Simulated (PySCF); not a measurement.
The first ionisation energy along the halogens

All values are computed (PySCF 2.14, energy differences of UHF-based or UKS calculations, no spin-orbit coupling). Values in eV. The last column holds reference values (NIST; (s) semi-empirical, (t) theoretical, else measured). Unmarked ones compare directly (S terms, centres of terms, or small fine structure); those marked * lie between the lowest fine-structure levels and include a spin-orbit shift.

| element | configurations | MP2 (valence) | SCS-MP2 (valence) | CCSD (valence) | CCSD(T) (valence) | LDA | r2SCAN | reference |
| --- | --- | --- | --- | --- | --- | --- | --- | --- |
| F (aug-cc-pVTZ with one added diffuse shell each of s, p, d, f type, non-relativistic) | [He] 2s2 2p5 → [He] 2s2 2p4 | 17.312 | 17.299 | 17.204 | 17.264 | 17.969 | 17.558 | 17.427 |
| Br (aug-cc-pVTZ-PP with one added diffuse shell each of s, d, f type with ECP10MDF, ECP) | [Ar] 3d10 4s2 4p5 → [Ar] 3d10 4s2 4p4 | 11.575 | 11.575 | 11.574 | 11.618 | 12.032 | 11.835 | 11.844 |
| I (aug-cc-pVTZ-PP with one added diffuse shell each of d, f type with ECP28MDF, ECP) | [Kr] 4d10 5s2 5p5 → [Kr] 4d10 5s2 5p4 | 10.288 | 10.289 | 10.306 | 10.346 | 10.784 | 10.531 | 10.519 |
| At (aug-cc-pVTZ-PP with one added diffuse shell each of d, f type with ECP60MDF, ECP) | [Xe] 4f14 5d10 6s2 6p5 → [Xe] 4f14 5d10 6s2 6p4 | 9.696 | 9.700 | 9.728 | 9.767 | 10.259 | 9.930 | 9.318 * |

Question: Fill in the row of Cl (aug-cc-pV(T+d)Z with one added diffuse shell each of s, p, d, f type, non-relativistic) ([Ne] 3s2 3p5 → [Ne] 3s2 3p4).

Answer: MP2 (valence) 12.769; SCS-MP2 (valence) 12.768; CCSD (valence) 12.728; CCSD(T) (valence) 12.778; LDA 13.205; r2SCAN 13.009; reference 12.974 (eV).

For At a determinant mixes LS terms or the coupling is close to jj, so these rows are model values.

"Valence" correlates the outer s and p shells and, in groups 3 to 12 and the f block, the outer d or f shell, open or full, or the next shell where the ion has no valence electron left; the wider scheme adds the next inner shell.
